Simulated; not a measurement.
An input meant for CH5Al⁻, that is AlH2Me with one electron more (charge -1, doublet; atoms displaced at random, 0.15 Å in each coordinate).

```yaml
crystal:
  periodic: [false, false, false]
  atoms:
    - {symbol: Al, position_ang: [0.211763, 0.723961, 0.049540]}
    - {symbol: H, position_ang: [1.238298, 0.643653, 0.061768]}
    - {symbol: H, position_ang: [-0.063000, 1.737256, -0.102641]}
    - {symbol: C, position_ang: [-0.269525, -0.611746, -0.026576]}
    - {symbol: H, position_ang: [-0.579311, -0.770076, -0.741176]}
    - {symbol: H, position_ang: [-0.743104, -0.603112, 0.314517]}
    - {symbol: H, position_ang: [0.145171, -1.164198, 0.545066]}
basis:
  gaussian: {orbitals: def2-mTZVP}
total_charge: -1
magnetization: {spin_polarized: true, initial_magnetization: 1}
hamiltonian: {xc: {name: PBE-QIDH}}
output: {forces: true}
```

```sh
$ dft run in.yaml --threads 4 --pin off --events-out ev --progress --plain --max-ram 3916MiB
```

Shortened log:

```
Functional definition: PBE-QIDH
550 factors; integrals over basis functions are off by at most 6.9e-4 eV
mean field evaluation 1: about -7666.3013 eV, gradient 3.4e1 eV
mean field evaluation 2: about -7666.3928 eV, gradient 3.4e1 eV
mean field evaluation 4: about -7670.7061 eV, gradient 1.7e0 eV
mean field evaluation 8: about -7670.7357 eV, gradient 1.4e-1 eV
mean field evaluation 16: about -7670.7369 eV, gradient 2.6e-3 eV
mean field evaluation 32: about -7670.0884 eV, gradient 3.0e0 eV
mean field -7670.73692218 eV, -281.8943824780 hartree, gradient 5.2e-6 eV, S^2 0.753327; 2 other end points of the search recorded, 0 dependent functions left out
6 core orbitals not correlated: weight in the atoms' cores, before any rotation towards them, 0.999 or more for the frozen orbitals, at most 0.001 for the correlated occupied ones
reference -7670.73693456 eV, -281.8943829328 hartree; 7, 6 occupied and 43, 44 virtual orbitals, 550 factors
second order -6.50731827 eV of doubles, -0.00000000 eV of singles
Total energy: -7672.90604065 eV, -281.9740961113 hartree
Atom 0 at     0.211763     0.723961     0.049540 Å, force    -8.248576     5.230824     5.684808 eV/Å
Atom 1 at     1.238298     0.643653     0.061768 Å, force    27.396181    -0.997750     0.313940 eV/Å
Atom 2 at    -0.063000     1.737256    -0.102641 Å, force    -7.200672    22.034597    -3.988570 eV/Å
Atom 3 at    -0.269525    -0.611746    -0.026576 Å, force    68.079091   -14.375986   -40.192188 eV/Å
Atom 4 at    -0.579311    -0.770076    -0.741176 Å, force    -8.062801    -6.643858   -21.970139 eV/Å
Atom 5 at    -0.743104    -0.603112     0.314517 Å, force   -78.528411     2.266230    55.238830 eV/Å
Atom 6 at     0.145171    -1.164198     0.545066 Å, force     6.565187    -7.514055     4.913318 eV/Å
Dipole moment:    -0.455325    -0.742497    -0.530200 e Å
```

**Question.** What is wrong with this run?

**Answer.** The geometry is squeezed to about two thirds of its size. The run converged. The result belongs to that input, not to the species as meant. The highest occupied level of an anion often lies above zero with these methods, and sets without diffuse functions describe the outer electron poorly.

The calculation behind this (7 atoms in its input) took 1.9 s on 4 threads of Arm Neoverse V2. The host was shared, so the time is rough. The program was a development build.
